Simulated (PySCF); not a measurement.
CH2F2, triplet, at the geometry of the source list (a higher spin typed on purpose: for a closed-shell molecule this is an excited state), with bond 4-2 at 1.3 times its length. Base run: M062X/6-31G* run with PySCF.

Geometry (Å):
```xyz
5

F     -1.0663    -0.7444    -0.0675
C     -0.0023     0.0746     0.0082
F      1.1094    -0.6761    -0.0888
H     -0.0101     0.7223     1.2808
H     -0.0325     0.7731    -0.8390
```
Charge 0, spin multiplicity 3.
Orbitals are unrestricted.
All else is at PySCF's defaults.
Base energy -238.58395 Eh.

Each row names what was changed in the base input (with any setting that the change needs).

```
change                                       ΔE vs base (µEh)  SCF cycles  <S^2>        outcome
-------------------------------------------  ----------------  ----------  -----  -------------
base                                                      0.0          12  2.004      converged
level_shift = 0.3 (with mf.max_cycle = 100)               0.0          18  2.004      converged
damp = 0.5; diis_start_cycle = 5                          0.0          13  2.004      converged
level_shift = 0.1 (with mf.max_cycle = 100)               0.0          14  2.004      converged
DIIS = ADIIS                                              0.0          21  2.004      converged
conv_tol = 1e-11                                          0.0          14  2.004      converged
DIIS = EDIIS                                                -          50      -  not converged
conv_tol = 1e-6                                           0.0           8  2.004      converged
init_guess = atom                                         0.0          12  2.004      converged
diis_space = 20                                           0.0          12  2.004      converged
level_shift = 1.0 (with mf.max_cycle = 100)               0.0          35  2.004      converged
init_guess = sap                                          0.0          13  2.004      converged
conv_tol_grad = 1e-7                                      0.0          16  2.004      converged
```

Open shells are given as the SCF converged; they aren't shown to be the lowest states, and a large step between rows can be another state.
